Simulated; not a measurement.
The input, for the program:

```yaml
crystal:
  periodic: [false, false, false]
  atoms:
    - {symbol: Si, position_ang: [0.000000, 0.000000, 0.000000]}
    - {symbol: O, position_ang: [0.000000, 0.000000, 2.752000]}
basis:
  gaussian: {orbitals: 6-31G}
magnetization: {spin_polarized: false, initial_magnetization: 2}
correlation: {method: ccsdtq, electrons: outside_noble_gas}
```

```sh
$ dft run in.yaml --threads 1 --pin off --events-out ev --progress --plain --max-ram 2393MiB
```

Roughly how long does this take on 1 thread of Arm Neoverse V2, shared host, and how much host memory?

2.1 min wall and 0.37 GiB.

```
381 factors; integrals over basis functions are off by at most 3.2e-8 eV
mean field evaluation 1: about -9889.8820 eV, gradient 2.5e1 eV
mean field evaluation 2: about -9889.9051 eV, gradient 2.5e1 eV
mean field evaluation 4: about -9891.5371 eV, gradient 1.3e1 eV
mean field evaluation 8: about -9892.2930 eV, gradient 2.8e0 eV
mean field evaluation 16: about -9892.3983 eV, gradient 2.9e0 eV
mean field evaluation 32: about -9892.5074 eV, gradient 7.3e-2 eV
mean field evaluation 64: about -9892.4576 eV, gradient 6.6e-4 eV
mean field evaluation 96: about -9886.7614 eV, gradient 3.7e1 eV
mean field evaluation 128: about -9887.5433 eV, gradient 3.9e1 eV
mean field evaluation 160: about -9892.4573 eV, gradient 1.2e-1 eV
...
cycle  15  -4.88686372 eV  change   -3.0e-7 eV  update   7.6e-7
cycle  16  -4.88686365 eV  change    6.7e-8 eV  update   8.3e-7
cycle  17  -4.88686404 eV  change   -3.9e-7 eV  update   7.3e-7
cycle  18  -4.88686385 eV  change    1.9e-7 eV  update   9.4e-7
cycle  19  -4.88686366 eV  change    1.8e-7 eV  update   7.4e-7
cycle  20  -4.88686415 eV  change   -4.9e-7 eV  update   5.7e-7
cycle  21  -4.88686437 eV  change   -2.2e-7 eV  update   5.0e-7
cycle  22  -4.88686473 eV  change   -3.6e-7 eV  update   3.8e-7
cycle  23  -4.88686478 eV  change   -5.2e-8 eV  update   3.4e-7
cycle  24  -4.88686506 eV  change   -2.8e-7 eV  update   2.2e-7
WARN: these amplitudes may be one of several solutions (largest doubles amplitude 0.79, level shift 0.00 eV)
Total energy: -9897.39504679 eV, -363.7225592741 hartree
```
